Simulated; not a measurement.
A run for the program: FCI/cc-pVDZ on H2, a point of a bond scan (R = 0.818 Å).

Input:
```yaml
crystal:
  periodic: [false, false, false]
  atoms:
    - {symbol: H, position_ang: [-0.00000000, -0.00000000, -0.37197904]}
    - {symbol: H, position_ang: [0.00000000, 0.00000000, 0.44637485]}
basis:
  gaussian:
    orbitals: cc-pVDZ
magnetization: {spin_polarized: false}
correlation: {method: fci, electrons: outside_noble_gas}
```

Task: Predict the final total energy.

Result: -1.1618 hartree.
